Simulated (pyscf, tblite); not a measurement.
Routes from `[SiH3][SiH3]` + `[SiH3]` [doublet]

Candidate steps break at most two bonds and form at most two. Each was searched with GFN2-xTB (tblite) first. Single points on ωB97X-D3(BJ)/def2-SVP structures (PySCF, gas phase). Energies: ωB97M-D3(BJ)/def2-TZVP, eV, from the separated reactants, doublet surface; ΔG‡ with ideal gas, 1 atm, RRHO with modes under 100 cm⁻¹ raised to 100, one conformer, R ln 2 for chiral ones without a mode under 150 cm⁻¹.

```csv
products,type,ΔE‡,ΔE,ΔG‡ 298 K,ΔG‡ 900 K,ν‡ (cm⁻¹)
•H₂Si–SiH₃ + SiH₄,hydrogen abstraction,0.30,-0.15,0.55,1.15,1331i
H₃Si–SiH₃ + SiH₃•,substitution at Si,0.36,0.00,0.78,1.61,464i
```

Candidates for which no direct saddle was found, with how the search ended (this doesn't prove that none exists):
- •H₂Si–SiH₂–SiH₃ + H₂: search ended on a saddle between other species

Plain bond fissions and candidates not yet searched are not listed, and one of them may be faster. Each barrier is that of the saddle found; lower ones may exist.
